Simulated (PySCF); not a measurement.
Job for PySCF: R-BP86/6-31G* on F2, 2S+1 = 1, a point of a bond scan (R = 1.506 Å).

```python
from pyscf import gto, scf, dft, mp
from pyscf.data.elements import chemcore

mol = gto.M(
    atom='''
    F     0.00000000    0.00000000    0.00000000
    F     0.00000000    0.00000000    1.50633500
    ''',
    basis='6-31g*',
    cart=True,
    charge=0, spin=0, verbose=3, max_memory=1800)
mf = dft.RKS(mol, xc='b88,p86')
mf.conv_tol = 1e-8
mf.max_cycle = 100
mf.kernel()
if not mf.converged:
    mf = mf.newton().run(mf.mo_coeff, mf.mo_occ)
```

Predict the final total energy.

-199.5011 hartree.
